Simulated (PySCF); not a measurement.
Ligand series Pt(CO)3L. Gas-phase values, no solvent. One relaxed conformer stands for each flexible species; it need not be the lowest. Multiplicities are imposed; where one is given, others were not computed. Strings in code marks are SMILES.

Calculation: TPSSh-D3(BJ)/def2-TZVP // TPSS-D3(BJ)/def2-SVP in PySCF 2.14.0. All candidates: neutral, multiplicity 1. 

- dipole moment = 0.00 D
- LUMO = -1.31 eV
- HOMO = -11.14 eV

Task: Say which member has these values.
A) [Pt(CO)3(C2H4)]
B) [Pt(CO)3]
C) [Pt(CO)3(CNH)]
D) `N#N`

Result: D, `N#N`. The others give [Pt(CO)3(CNH)]: 4.60 D, -1.21 eV, -6.48 eV; [Pt(CO)3(C2H4)]: 2.76 D, -1.95 eV, -6.49 eV; [Pt(CO)3]: 0.01 D, -3.33 eV, -7.19 eV
